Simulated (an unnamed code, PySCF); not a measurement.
Gas-phase reaction in SMILES: CC(C)C [2-methylpropane] -> C[C](C)C + H atom (the C-H bond at the site shown breaks; other sites are not compared here)
Structures are relaxed separately at B3LYP-D3(BJ)/def2-TZVP in the unnamed code.
Geometry of the first species:
```
C
H 1 1.0962
C 1 1.5288 2 107.87
H 3 1.0921 1 111.34 2 60.26
H 3 1.0921 4 107.95 1 122.50
H 3 1.0938 4 107.71 5 116.06
C 1 1.5288 2 107.87 3 -120.00
H 7 1.0921 1 111.34 2 -60.26
H 7 1.0921 8 107.95 1 -122.50
H 7 1.0938 8 107.71 9 -116.06
C 1 1.5288 2 107.87 3 120.00
H 11 1.0921 1 111.34 2 -60.26
H 11 1.0921 12 107.95 1 -122.50
H 11 1.0938 12 107.71 13 -116.06
```
Charge 0, spin multiplicity 1.

Wanted: bond dissociation energy (enthalpy at 298 K, with B3LYP-D3(BJ) rigid-rotor harmonic-oscillator terms from PySCF), in kcal/mol. Cores are frozen in the correlated levels unless marked. Open shells are spin-unrestricted. No spin-orbit coupling. No relativistic terms. Basis-set limits of correlation are two-point, X^-3; Hartree-Fock from the larger set. The bracket is a focal-point correction in the basis named.

From measured enthalpies of formation at 298 K: 96.8 kcal/mol (CC(C)C -32.4, ATcT 1.112; C[C](C)C 12.3, G2/97 table; H atom 52.1, ATcT 1.112). It holds spin-orbit effects, which the calculations lack, and core correlation, which the frozen-core levels lack. This is an older compilation, not checked against later work.

```csv
level,program,bond dissociation energy (kcal/mol),error against measurement
HF/6-31G,unnamed code,69.8,-27.0
HF-D3(BJ)/def2-TZVPD,PySCF + dftd3,74.1,-22.7
PBE/def2-TZVPD,unnamed code,89.5,-7.3
PBE-D4/def2-TZVPD,unnamed code + dftd4,90.0,-6.8
BHLYP-D4/def2-TZVPD,unnamed code + dftd4,92.2,-4.6
SCS-MP2/6-31G*,unnamed code,90.0,-6.8
"RI-MP2/CBS(cc-pVTZ,cc-pVQZ)+[CCSD(T)-MP2]/cc-pVDZ",unnamed code,98.0,1.2
```
